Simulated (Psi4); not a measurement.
Input for Psi4:
```
memory 2 GB

molecule {
0 1
  C     0.02026430    0.75833993    0.00748046
  C    -0.02026430   -0.75833993   -0.00748046
  O     1.03960208    1.38537393    0.03158832
  H    -0.97907997    1.22841153   -0.00597192
  O    -1.03960208   -1.38537393   -0.03158832
  H     0.97907997   -1.22841153    0.00597192
}

set basis sto-3g
set reference uks

energy('b3lyp')
print_variables()
```

Task: What does this run give for the number of basis functions, dipole moment, nuclear repulsion energy, total energy?

Result: 
- number of basis functions = 22
- dipole moment = 0.00 D
- nuclear repulsion energy = 102.2268 Eh
- total energy = -224.7345 Eh
